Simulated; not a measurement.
6H-SiC (moissanite-6H, P6₃mc, No. 186): band gap by level of theory

No measured gap is used here.

| level (code) | value (eV) | cell (Å³/atom) |
|---|---|---|
| LDA | 1.98 (indirect) | 10.36 |
| PBE | 2.03 (indirect) | 10.36 |
| PBE-D3(BJ) | 2.02 (indirect) | 10.28 |
| HSE06 | 2.92 (indirect) | 10.28 |

Computed values are for a static lattice.  PBE-D3(BJ), HSE06: the relaxation kept the symmetry of the 6H structure. Values are at the measured cell; PBE-D3(BJ) at the level's own relaxed cell; HSE06 at the level's own equilibrium cell. Cutoffs and k meshes differ between the levels. The program's density-functional and Hartree–Fock values are scalar-relativistic unless marked +SOC, with PAW data made under PBE.

The program is a quantum-chemistry and plane-wave code.
